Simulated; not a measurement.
**CsCl-type TlBr**

These are r²SCAN (PAW) values and carry that method's errors.

Run with plane-wave cutoff 600 eV, 6×6×6 k mesh, scalar-relativistic PAW data made under PBE.

Cell: measured lattice: a = b = c = 3.980 Å, α = β = γ = 90.00°.

For CsCl-type TlBr, the elastic constant C11 is 44.0 GPa and the elastic constant C12 comes out as 17.4 GPa. The elastic constant C44 comes out as 9.45 GPa, the voigt–Reuss–Hill bulk modulus is 26.2 GPa and the polycrystal shear modulus (Hill average) is 10.8 GPa. The Young modulus is 28.6 GPa and the Poisson ratio comes out as 0.318.

Note: the cell isn't this level's own, so it is under some stress, which shifts stiffness and frequencies.

Elastic constants are with the ions relaxed.

Spin–orbit coupling is not included; it can shift volumes and moduli of such heavy elements.

Computed values are for the static lattice.

The result took around 70 core-seconds (rough).

The program is a code for electronic structure.
